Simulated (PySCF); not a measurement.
Several compounds and their computed core spectra got separated.

Method: delta-SCF UKS SCAN, pcX-2 on the ionised atom, pcseg-1 elsewhere, spin-free X2C in PySCF. Geometries: PBE0-D3(BJ)/def2-SVP; isolated species, one conformer each.

Line lists (1s up to Mg, 2p3/2 beyond, nothing for Ge; areas count atoms within a level, one atom standing for each set equivalent by bonding):
1. N 1s: 406.86 eV; O 1s: 539.58 eV
2. C 1s: 284.69 (area 1), 285.54 (area 1), 286.71 (area 1), 287.49 (area 1) eV; N 1s: 399.15 eV; F 1s: 687.58 eV
3. C 1s: 294.07 eV; O 1s: 537.69 (area 1), 539.87 (area 1) eV

Structures:
A. `NO` (H3NO)
B. `O=[C](O)[GeH]([GeH3])[GeH3]` (CH8Ge3O2)
C. `C#C[C-](F)C#N` ([C4HFN]-)

Question: Which list belongs to which compound?

Answer: 
- 1 = A: no other candidate has this set of levels. N 1s: 406.86 hydroxylamine nitrogen; O 1s: 539.58 hydroxyl oxygen.
- 2 = C: no other candidate has this set of levels. C 1s: 284.69 carbon bonded to C and H, 285.54 carbon bonded to 2 C, 286.71 carbon bonded to C and N, 287.49 carbon bonded to 2 C and F; N 1s: 399.15 nitrogen bonded to C; F 1s: 687.58 fluorine bonded to C.
- 3 = B: no other candidate has this set of levels. C 1s: 294.07 carbonyl carbon; O 1s: 537.69 acid carbonyl oxygen, 539.87 acid hydroxyl oxygen.

1 of these hole states is spin-contaminated (⟨S²⟩ 0.86, against 0.75; counted from 0.85) and less certain.

Time and hardware: 3 timed runs behind this (inputs of 5 to 14 atoms) needed 2.4 to 28 s of wall time each, on one thread of AMD EPYC 9R45 or Arm Neoverse V2 (where recorded). Some hosts were shared with other jobs.
